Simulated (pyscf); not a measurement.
PySCF, gas phase, ωB97X-D3(BJ)/def2-SVP geometries. MP2 and CC: frozen core, UHF for open shells. ΔMP2 is the change of the MP2 total energy from the triple- to the quadruple-zeta basis.

SMILES: [CH]OC#C
```xyz
6

C     -0.1303    -0.8205     1.5054
O     -1.3369    -0.4654     1.0750
C     -1.5403     0.0604    -0.1292
C     -1.7591     0.5385    -1.2122
H      0.5685    -0.5757     0.6588
H     -1.9515     0.9653    -2.1804
```
Charge 0, spin multiplicity 1.

Task: What is the homolytic dissociation enthalpy (298 K, CCSD(T)/def2-TZVPP + ΔMP2(QZVPP)) of the C–O bond of :HC–O–C≡CH [singlet], to •HC=O + •C≡CH?

Result: C–O to •HC=O + •C≡CH: 1.40 eV. The radicals are drawn with the spin at the cut bond; how far it spreads was not checked. :HC–O–C≡CH [singlet] lies 3.54 eV over its isomer HC≡C–CH=O, and others may lie lower still (electronic energy, ωB97M-D3(BJ)). The CCSD(T) − MP2 part came from the unnamed code, without density fitting, on the same reference. An open-shell T1 diagnostic exceeds 0.045. A UHF reference is spin-contaminated (<S²> up to 1.15), which harms MP2 most. C₂H has a Π state close over its Σ ground state, and the state reached was not checked.
